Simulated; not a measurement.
Worked example: C4H9F + BH2(NH2) → C4H11N + BH2F

Species: C4H9F (1-fluorobutane) `CCCCF`, singlet; BH2(NH2), singlet; C4H11N (butylamine) `CCCCN`, singlet; BH2F `BF`, singlet. The partners trade F for NH2: C–F and B–NH2 bonds give way to C–NH2 and B–F.

Shapes, held fixed at every level: PBE0-D4/def2-TZVP. Flexible molecules stand in one conformer, not always the lowest. Programs: an electronic-structure code. Electronic energies: no zero-point or thermal term.

At CCSD(T)/CBS estimate; 1 Eh = 2625.50 kJ/mol:

```
 species  energy (Eh)
   C4H9F  -257.423268
BH2(NH2)   -81.934993
  C4H11N  -213.537667
    BH2F  -125.820391
```

Problem. Work out ΔE of the reaction at this level.

Solution. 
1. Products less reactants: (-213.537667) + (-125.820391) − [(-257.423268) + (-81.934993)] = 0.000203 Eh = +0.5 kJ/mol.

Other levels give -5.2 (MP2/def2-TZVPP) to +11.8 kJ/mol (PBE-D4/def2-TZVPP). No measured value is set beside it here. The CBS estimate extrapolates MP2 from def2-TZVPP and def2-QZVPP and adds CCSD(T) − MP2 in the triple-zeta set, cores frozen. That is about zero within the method's error.

Run times: 23 of the runs behind this (inputs of 4 to 16 atoms) took 0.4 s to 5.5 min of wall time each (median 2.1 s), on 2 to 4 threads of Arm Neoverse V1 or Intel Xeon 6975P-C (where recorded). Some hosts were shared, so the times are rough. The program was a development build.
